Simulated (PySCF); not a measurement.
# sulfanylsilane (SiH4S): core binding energies at several levels of theory, part 2 of 2

PySCF 2.14.0. Atoms count from 0. Earlier steps stand in the parts before.

## 8. Core-electron binding energies: SCAN, X2C

The job: settings as JSON, then the geometry in Å.

```
{"job": {"kind": "xps", "basis": "pcX-1"}, "charge": 0, "multiplicity": 1}
Si    -0.494789    -0.117101     0.001718
S      1.468327     0.731784    -0.193556
H     -0.720892    -0.690945     1.361961
H     -1.428256     1.021715    -0.225762
H     -0.745382    -1.185646    -1.011297
H      2.121227    -0.429046     0.034864
```

With the program's defaults for keys left out, this is: delta-SCF UKS SCAN, pcX-1 on the ionised atom, pcseg-1 elsewhere, spin-free X2C.

What it wrote:

```text
ground state, core basis on atom 0 (Si), 78 functions
  cycle   1  E = -691.69111922  |g| = 2.29e-01
  cycle   2  E = -691.67835156  |g| = 3.03e-01
  cycle   3  E = -691.70820049  |g| = 2.40e-02
  cycle   4  E = -691.70843733  |g| = 9.21e-03
  cycle   5  E = -691.70846830  |g| = 3.14e-03
  cycle   6  E = -691.70847125  |g| = 4.35e-04
  E(ground) = -691.71013124 Eh
hole in Si 1s of atom 0
  cycle   1  E = -622.75630651  |g| = 4.35e+00
  cycle   2  E = -622.82777035  |g| = 2.11e+00
  cycle   3  E = -623.35519404  |g| = 8.00e-01
  cycle   4  E = -623.72666062  |g| = 3.32e-01
  cycle   5  E = -623.80524011  |g| = 7.64e-02
  cycle   6  E = -623.80894723  |g| = 3.06e-02
  cycle   7  E = -623.80959227  |g| = 6.63e-03
  cycle   8  E = -623.80962105  |g| = 1.85e-03
  cycle   9  E = -623.80962379  |g| = 4.41e-04
  E(ion) = -623.82093531 Eh   <S^2> = 0.7525   hole on atom = 1.000   binding energy = 1847.359 eV
hole in Si 2p of atom 0
  cycle   1  E = -687.41193512  |g| = 1.22e+00
  cycle   2  E = -687.21878784  |g| = 1.11e+00
  cycle   3  E = -687.64860121  |g| = 3.27e-01
  cycle   4  E = -687.72418995  |g| = 9.49e-02
  cycle   5  E = -687.73026360  |g| = 2.60e-02
  cycle   6  E = -687.73071456  |g| = 6.51e-03
  cycle   7  E = -687.73074073  |g| = 1.59e-03
  cycle   8  E = -687.73074385  |g| = 3.29e-04
  E(ion) = -687.74516223 Eh   <S^2> = 0.7523   hole on atom = 1.002   binding energy = 107.892 eV
  2p3/2 = 107.643 eV   2p1/2 = 108.265 eV
ground state, core basis on atom 1 (S), 78 functions
  cycle   1  E = -691.75688961  |g| = 2.63e-01
  cycle   2  E = -691.75666947  |g| = 5.42e-02
  cycle   3  E = -691.75633873  |g| = 6.47e-02
  cycle   4  E = -691.75773455  |g| = 4.55e-03
  cycle   5  E = -691.75773921  |g| = 8.59e-04
  cycle   6  E = -691.75773653  |g| = 1.78e-04
  E(ground) = -691.78621205 Eh
hole in S 1s of atom 1
  cycle   1  E = -599.51909325  |g| = 5.07e+00
  cycle   2  E = -600.02216965  |g| = 2.05e+00
  cycle   3  E = -600.49886039  |g| = 6.95e-01
  cycle   4  E = -600.69456849  |g| = 2.37e-01
  cycle   5  E = -600.72235001  |g| = 3.06e-02
  cycle   6  E = -600.72276277  |g| = 1.18e-02
  cycle   7  E = -600.72284182  |g| = 1.97e-03
  cycle   8  E = -600.72284412  |g| = 2.37e-04
  E(ion) = -600.74353126 Eh   <S^2> = 0.7513   hole on atom = 1.000   binding energy = 2477.398 eV
hole in S 2p of atom 1
  cycle   1  E = -685.07624847  |g| = 1.51e+00
  cycle   2  E = -685.13041787  |g| = 1.14e+00
  cycle   3  E = -685.48740365  |g| = 1.85e-01
  cycle   4  E = -685.50346607  |g| = 6.20e-02
  cycle   5  E = -685.50567530  |g| = 1.69e-02
  cycle   6  E = -685.50583947  |g| = 4.95e-03
  cycle   7  E = -685.50585690  |g| = 7.68e-04
  cycle   8  E = -685.50585753  |g| = 4.33e-04
  E(ion) = -685.54154356 Eh   <S^2> = 0.7527   hole on atom = 1.001   binding energy = 169.926 eV
  2p3/2 = 169.705 eV   2p1/2 = 170.949 eV
```

It took 6.8 s on 1 thread of Intel Xeon Platinum 8259CL at 2.50GHz, shared host; peak memory 0.37 GiB.

The holes in one table. −ε is the ground-state orbital energy:

| hole | stands for | environment | ΔSCF (eV; 2p as the shell's mean) | −ε (eV) | ⟨S²⟩ |
| --- | --- | --- | --- | --- | --- |
| Si1s on Si0 | Si0 | silicon bonded to S, 3 H | 1847.36 | 1794.1 | 0.752 |
| Si2p on Si0 | Si0 | silicon bonded to S, 3 H | 107.85 | 97.0 | 0.752 |
| S1s on S1 | S1 | sulfur bonded to Si, H | 2477.40 | 2415.0 | 0.751 |
| S2p on S1 | S1 | sulfur bonded to Si, H | 170.12 | 158.2 | 0.753 |

With the spin-orbit splitting: Si0 2p3/2 107.64, 2p1/2 108.27 eV; S1 2p3/2 169.70, 2p1/2 170.95 eV. The table gives each 2p level as the mean over the whole 2p shell (two parts 2p3/2, one part 2p1/2), which differs a little from the single hole in the log.

## 9. X-ray photoelectron lines: SCAN, X2C

Settings changed since step 8:

```diff
@@ -1,2 +1,2 @@
-{"job": {"kind": "xps", "basis": "pcX-1"}, "charge": 0, "multiplicity": 1}
+{"job": {"kind": "xps", "basis": "def2-TZVP"}, "charge": 0, "multiplicity": 1}
 Si    -0.494789    -0.117101     0.001718
```

Level: delta-SCF UKS SCAN, def2-TZVP on the ionised atom, pcseg-1 elsewhere, spin-free X2C.

What it wrote:

```text
ground state, core basis on atom 0 (Si), 75 functions
  cycle   1  E = -691.64155855  |g| = 2.25e-01
  cycle   2  E = -691.63023904  |g| = 2.93e-01
  cycle   3  E = -691.65728655  |g| = 2.88e-02
  cycle   4  E = -691.65761907  |g| = 1.05e-02
  cycle   5  E = -691.65765763  |g| = 3.52e-03
  cycle   6  E = -691.65766398  |g| = 4.20e-04
  E(ground) = -691.66036189 Eh
hole in Si 1s of atom 0
  cycle   1  E = -622.68764200  |g| = 2.95e+00
  cycle   2  E = -622.64188448  |g| = 1.74e+00
  cycle   3  E = -623.20098761  |g| = 7.33e-01
  cycle   4  E = -623.58964950  |g| = 2.03e-01
  cycle   5  E = -623.61777722  |g| = 5.41e-02
  cycle   6  E = -623.61980707  |g| = 1.64e-02
  cycle   7  E = -623.61998480  |g| = 5.21e-03
  cycle   8  E = -623.62000498  |g| = 8.07e-04
  cycle   9  E = -623.62000569  |g| = 4.54e-04
  E(ion) = -623.63195539 Eh   <S^2> = 0.7524   hole on atom = 1.000   binding energy = 1851.147 eV
hole in Si 2p of atom 0
  cycle   1  E = -687.36199411  |g| = 1.18e+00
  cycle   2  E = -687.11460232  |g| = 1.08e+00
  cycle   3  E = -687.56355647  |g| = 3.84e-01
  cycle   4  E = -687.67114860  |g| = 8.38e-02
  cycle   5  E = -687.67566475  |g| = 2.66e-02
  cycle   6  E = -687.67613560  |g| = 6.90e-03
  cycle   7  E = -687.67616655  |g| = 1.27e-03
  cycle   8  E = -687.67616888  |g| = 3.36e-04
  E(ion) = -687.69253446 Eh   <S^2> = 0.7520   hole on atom = 1.003   binding energy = 107.970 eV
  2p3/2 = 107.730 eV   2p1/2 = 108.342 eV
ground state, core basis on atom 1 (S), 75 functions
  cycle   1  E = -691.64662467  |g| = 4.57e-02
  cycle   2  E = -691.64629358  |g| = 4.99e-02
  cycle   3  E = -691.64714055  |g| = 9.17e-03
  cycle   4  E = -691.64715761  |g| = 1.56e-03
  cycle   5  E = -691.64715833  |g| = 2.89e-04
  E(ground) = -691.67822837 Eh
hole in S 1s of atom 1
  cycle   1  E = -599.38782542  |g| = 3.44e+00
  cycle   2  E = -599.76710751  |g| = 1.66e+00
  cycle   3  E = -600.26917287  |g| = 5.77e-01
  cycle   4  E = -600.44413487  |g| = 1.60e-01
  cycle   5  E = -600.45745547  |g| = 4.64e-02
  cycle   6  E = -600.45875967  |g| = 5.37e-03
  cycle   7  E = -600.45877378  |g| = 6.91e-04
  cycle   8  E = -600.45877392  |g| = 3.18e-04
  E(ion) = -600.48360921 Eh   <S^2> = 0.7513   hole on atom = 1.000   binding energy = 2481.532 eV
hole in S 2p of atom 1
  cycle   1  E = -684.95833732  |g| = 1.46e+00
  cycle   2  E = -684.96936285  |g| = 1.06e+00
  cycle   3  E = -685.34841424  |g| = 2.28e-01
  cycle   4  E = -685.37888520  |g| = 6.70e-02
  cycle   5  E = -685.38155962  |g| = 2.27e-02
  cycle   6  E = -685.38187685  |g| = 3.39e-03
  cycle   7  E = -685.38188736  |g| = 8.44e-04
  cycle   8  E = -685.38188551  |g| = 5.75e-04
  cycle   9  E = -685.38188691  |g| = 1.34e-04
  E(ion) = -685.42040703 Eh   <S^2> = 0.7530   hole on atom = 1.001   binding energy = 170.284 eV
  2p3/2 = 170.046 eV   2p1/2 = 171.267 eV
```

Wall time 7.7 s (1 thread of Intel Xeon Platinum 8259CL at 2.50GHz, shared host); peak memory 0.37 GiB.

The holes in one table. −ε is the ground-state orbital energy:

| hole | stands for | environment | ΔSCF (eV; 2p as the shell's mean) | −ε (eV) | ⟨S²⟩ |
| --- | --- | --- | --- | --- | --- |
| Si1s on Si0 | Si0 | silicon bonded to S, 3 H | 1851.15 | 1795.0 | 0.752 |
| Si2p on Si0 | Si0 | silicon bonded to S, 3 H | 107.93 | 96.9 | 0.752 |
| S1s on S1 | S1 | sulfur bonded to Si, H | 2481.53 | 2416.2 | 0.751 |
| S2p on S1 | S1 | sulfur bonded to Si, H | 170.45 | 158.4 | 0.753 |

With the spin-orbit splitting: Si0 2p3/2 107.73, 2p1/2 108.34 eV; S1 2p3/2 170.05, 2p1/2 171.27 eV. The table gives each 2p level as the mean over the whole 2p shell (two parts 2p3/2, one part 2p1/2), which differs a little from the single hole in the log.

## 10. X-ray photoelectron lines: SCAN, non-relativistic

Settings changed since step 9:

```diff
@@ -1,2 +1,2 @@
-{"job": {"kind": "xps", "basis": "def2-TZVP"}, "charge": 0, "multiplicity": 1}
+{"job": {"kind": "xps", "x2c": false}, "charge": 0, "multiplicity": 1}
 Si    -0.494789    -0.117101     0.001718
```

Level: delta-SCF UKS SCAN, pcX-2 on the ionised atom, pcseg-1 elsewhere, non-relativistic.

What it wrote:

```text
ground state, core basis on atom 0 (Si), 98 functions
  cycle   1  E = -690.12885572  |g| = 3.60e-01
  cycle   2  E = -690.11887965  |g| = 2.92e-01
  cycle   3  E = -690.14061223  |g| = 1.06e-01
  cycle   4  E = -690.14449125  |g| = 1.48e-02
  cycle   5  E = -690.14456955  |g| = 3.89e-03
  cycle   6  E = -690.14457447  |g| = 7.67e-04
  cycle   7  E = -690.14457509  |g| = 2.16e-04
  E(ground) = -690.14806498 Eh
hole in Si 1s of atom 0
  cycle   1  E = -621.36083334  |g| = 4.32e+00
  cycle   2  E = -621.34139181  |g| = 2.16e+00
  cycle   3  E = -621.89699918  |g| = 8.49e-01
  cycle   4  E = -622.32122138  |g| = 3.49e-01
  cycle   5  E = -622.40470514  |g| = 7.86e-02
  cycle   6  E = -622.40831143  |g| = 3.28e-02
  cycle   7  E = -622.40903364  |g| = 8.34e-03
  cycle   8  E = -622.40907734  |g| = 2.10e-03
  cycle   9  E = -622.40907988  |g| = 5.57e-04
  cycle  10  E = -622.40908007  |g| = 2.93e-04
  E(ion) = -622.42062060 Eh   <S^2> = 0.7527   hole on atom = 1.000   binding energy = 1842.958 eV
hole in Si 2p of atom 0
  cycle   1  E = -685.85129105  |g| = 1.22e+00
  cycle   2  E = -685.61013884  |g| = 1.16e+00
  cycle   3  E = -686.07809249  |g| = 3.54e-01
  cycle   4  E = -686.16419976  |g| = 1.00e-01
  cycle   5  E = -686.17069960  |g| = 2.72e-02
  cycle   6  E = -686.17116726  |g| = 8.66e-03
  cycle   7  E = -686.17121242  |g| = 2.08e-03
  cycle   8  E = -686.17121454  |g| = 3.60e-04
  E(ion) = -686.18720193 Eh   <S^2> = 0.7524   hole on atom = 1.002   binding energy = 107.781 eV
  2p3/2 = 107.538 eV   2p1/2 = 108.155 eV
ground state, core basis on atom 1 (S), 98 functions
  cycle   1  E = -690.13559057  |g| = 4.97e-02
  cycle   2  E = -690.13534537  |g| = 5.12e-02
  cycle   3  E = -690.13596813  |g| = 7.31e-03
  cycle   4  E = -690.13598367  |g| = 1.87e-03
  cycle   5  E = -690.13598484  |g| = 4.72e-04
  E(ground) = -690.16736433 Eh
hole in S 1s of atom 1
  cycle   1  E = -598.18981879  |g| = 5.03e+00
  cycle   2  E = -598.64663821  |g| = 2.07e+00
  cycle   3  E = -599.12876606  |g| = 7.31e-01
  cycle   4  E = -599.35545872  |g| = 2.50e-01
  cycle   5  E = -599.38627780  |g| = 4.74e-02
  cycle   6  E = -599.38722386  |g| = 1.47e-02
  cycle   7  E = -599.38731771  |g| = 2.84e-03
  cycle   8  E = -599.38732299  |g| = 2.75e-04
  E(ion) = -599.40957332 Eh   <S^2> = 0.7514   hole on atom = 1.000   binding energy = 2469.645 eV
hole in S 2p of atom 1
  cycle   1  E = -683.45527998  |g| = 1.52e+00
  cycle   2  E = -683.48161791  |g| = 1.16e+00
  cycle   3  E = -683.86473402  |g| = 2.02e-01
  cycle   4  E = -683.88417031  |g| = 7.21e-02
  cycle   5  E = -683.88681473  |g| = 2.62e-02
  cycle   6  E = -683.88716150  |g| = 6.35e-03
  cycle   7  E = -683.88718579  |g| = 9.79e-04
  cycle   8  E = -683.88718660  |g| = 7.13e-04
  cycle   9  E = -683.88718611  |g| = 1.54e-04
  E(ion) = -683.92526935 Eh   <S^2> = 0.7530   hole on atom = 1.001   binding energy = 169.856 eV
  2p3/2 = 169.614 eV   2p1/2 = 170.841 eV
```

It took 8.1 s on 1 thread of Intel Xeon Platinum 8259CL at 2.50GHz, shared host; peak memory 0.37 GiB.

Binding energies by hole, beside the orbital energy of the ground state; the difference holds orbital relaxation and, for a density functional, its self-interaction error:

| hole | stands for | environment | ΔSCF (eV; 2p as the shell's mean) | −ε (eV) | ⟨S²⟩ |
| --- | --- | --- | --- | --- | --- |
| Si1s on Si0 | Si0 | silicon bonded to S, 3 H | 1842.96 | 1789.9 | 0.753 |
| Si2p on Si0 | Si0 | silicon bonded to S, 3 H | 107.74 | 96.9 | 0.752 |
| S1s on S1 | S1 | sulfur bonded to Si, H | 2469.65 | 2407.6 | 0.751 |
| S2p on S1 | S1 | sulfur bonded to Si, H | 170.02 | 158.2 | 0.753 |

With the spin-orbit splitting: Si0 2p3/2 107.54, 2p1/2 108.16 eV; S1 2p3/2 169.61, 2p1/2 170.84 eV. The table gives each 2p level as the mean over the whole 2p shell (two parts 2p3/2, one part 2p1/2), which differs a little from the single hole in the log.

## 11. What came out

This closing draws on all 2 parts.

| quantity | value |
| --- | --- |
| point group | Cs |
| rotational constants (main isotopes) | 65.39, 6.24, 6.10 GHz |
| Si1s binding energies, SCAN/pcX-2 | Si0 1847.30 eV |
| Si2p binding energies, SCAN/pcX-2 | Si0 107.70 eV |
| S1s binding energies, SCAN/pcX-2 | S1 2477.37 eV |
| S2p binding energies, SCAN/pcX-2 | S1 169.99 eV |
| Si1s binding energies, B3LYP/pcX-2 | Si0 1845.94 eV |
| Si2p binding energies, B3LYP/pcX-2 | Si0 107.66 eV |
| S1s binding energies, B3LYP/pcX-2 | S1 2475.25 eV |
| S2p binding energies, B3LYP/pcX-2 | S1 169.67 eV |
| Si1s binding energies, PBE0/pcX-2 | Si0 1845.10 eV |
| Si2p binding energies, PBE0/pcX-2 | Si0 107.33 eV |
| S1s binding energies, PBE0/pcX-2 | S1 2474.60 eV |
| S2p binding energies, PBE0/pcX-2 | S1 169.48 eV |
| Si1s binding energies, PBE/pcX-2 | Si0 1843.94 eV |
| Si2p binding energies, PBE/pcX-2 | Si0 106.99 eV |
| S1s binding energies, PBE/pcX-2 | S1 2473.27 eV |
| S2p binding energies, PBE/pcX-2 | S1 169.11 eV |
| Si1s binding energies, HF/pcX-2 | Si0 1848.24 eV |
| Si2p binding energies, HF/pcX-2 | Si0 107.19 eV |
| S1s binding energies, HF/pcX-2 | S1 2478.25 eV |
| S2p binding energies, HF/pcX-2 | S1 169.37 eV |
| Si1s binding energies, SCAN/pcX-1 | Si0 1847.36 eV |
| Si2p binding energies, SCAN/pcX-1 | Si0 107.85 eV |
| S1s binding energies, SCAN/pcX-1 | S1 2477.40 eV |
| S2p binding energies, SCAN/pcX-1 | S1 170.12 eV |
| Si1s binding energies, SCAN/def2-TZVP | Si0 1851.15 eV |
| Si2p binding energies, SCAN/def2-TZVP | Si0 107.93 eV |
| S1s binding energies, SCAN/def2-TZVP | S1 2481.53 eV |
| S2p binding energies, SCAN/def2-TZVP | S1 170.45 eV |
| Si1s binding energies, SCAN/pcX-2, non-relativistic | Si0 1842.96 eV |
| Si2p binding energies, SCAN/pcX-2, non-relativistic | Si0 107.74 eV |
| S1s binding energies, SCAN/pcX-2, non-relativistic | S1 2469.65 eV |
| S2p binding energies, SCAN/pcX-2, non-relativistic | S1 170.02 eV |

**Reading.** Single values in the summary come from the first sound run of each kind (SCAN/pcX-2), which need not be the best level. The start of the PBE0/def2-SVP relaxation was shaken at random by about 0.01 Å, so part of the energy gained, and of the first lengths quoted, undoes that. Over 3 steps the energy fell by 0.094 eV; of the close pairs, Si0–H2 changed most, 1.440 to 1.494 Å.
